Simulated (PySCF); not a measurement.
Trends in electronic spectra. Level of theory: TDDFT B3LYP/def2-SVPD, vertical, gas phase, core orbitals frozen in the response in PySCF 2.14.0, density-fitted response routines. Geometries: GFN2-xTB; one conformer of each isolated species. Triplets are in the Tamm–Dancoff approximation. 'Strongest' means the level of largest summed f among the lowest 8 singlets; it needn't be the same kind of state in each. Ions are computed without counter-ions or solvent.

Problem. Rank by computed lowest singlet excitation energy, lowest first.
A. `O=C(Cl)C1=CC=C(Cl)S1`
B. `F/C=C(\F)[C@H]([SiH3])CF`
C. `CC(=O)C[P@H](C)=S`
D. `Cl[Si](Cl)(C=C)Cl`
E. `CP([SiH3])C(F)=C(F)F`
F. `N/C=C/C=[NH2+]`

Solution. C (4.10 eV), A (4.33 eV), F (5.24 eV), E (5.37 eV), B (6.03 eV), D (6.58 eV).

| SMILES | S1 (eV) | T1 (eV) | gap (eV) | f (strongest) | strongest (eV) | S1 mainly |
| --- | --- | --- | --- | --- | --- | --- |
| CC(=O)C[P@H](C)=S | 4.10 | 3.66 | 4.92 | 0.05 | 6.10 | H→L (53%) |
| O=C(Cl)c1ccc(Cl)s1 | 4.33 | 2.90 | 4.59 | 0.35 | 4.33 | H→L (95%) |
| N/C=C/C=[NH2+] | 5.24 | 3.08 | 4.97 | 0.72 | 5.24 | H→L (98%) |
| CP([SiH3])C(F)=C(F)F | 5.37 | 4.15 | 6.14 | 0.09 | 6.50 | H→L (84%) |
| F/C=C(\F)[C@H]([SiH3])CF | 6.03 | 4.35 | 6.85 | 0.20 | 6.55 | H→L+1 (88%) |
| C=C[Si](Cl)(Cl)Cl | 6.58 | 4.35 | 7.05 | 0.28 | 6.95 | H-2→L (94%) |

H and L stand for HOMO and LUMO.

- `CC(=O)C[P@H](C)=S`: Löwdin shares by element: HOMO sulfur 72%, phosphorus 14%, carbon 5% or more; LUMO carbon 48% or more, oxygen 31% (atoms not listed hold the other 21%).
- `O=C(Cl)c1ccc(Cl)s1`: Löwdin shares by element: HOMO carbon 54% or more, chlorine 19% or more (atoms not listed hold the other 27%); LUMO carbon 46% or more, oxygen 15% (atoms not listed hold the other 39%).
- `N/C=C/C=[NH2+]`: Löwdin shares by element: HOMO carbon 42% or more, nitrogen 40% (atoms not listed hold the other 18%); LUMO carbon 51% or more, nitrogen 34% (atoms not listed hold the other 15%).
- `CP([SiH3])C(F)=C(F)F`: Löwdin shares by element: HOMO phosphorus 37%, carbon 26% or more, silicon 11% (atoms not listed hold the other 26%); LUMO carbon 36% or more, phosphorus 15%, silicon 14% (atoms not listed hold the other 35%).
- `F/C=C(\F)[C@H]([SiH3])CF`: Löwdin shares by element: HOMO carbon 63% or more, fluorine 13% or more (atoms not listed hold the other 23%); LUMO carbon 48% or more, silicon 13%, fluorine 7% or more (atoms not listed hold the other 32%).
- `C=C[Si](Cl)(Cl)Cl`: Löwdin shares by element: HOMO carbon 74%, chlorine 13% or more; LUMO carbon 66%, silicon 10%, chlorine 5% or more (atoms not listed hold the other 19%).

Time and hardware: 6 timed runs behind this (TDDFT B3LYP/def2-SVPD; inputs of 9 to 16 atoms) needed 15 to 94 s of wall time each (median 62 s), on one thread of Arm Neoverse N1 or Arm Neoverse V2 (where recorded). Some hosts were shared with other jobs, which can slow a run.
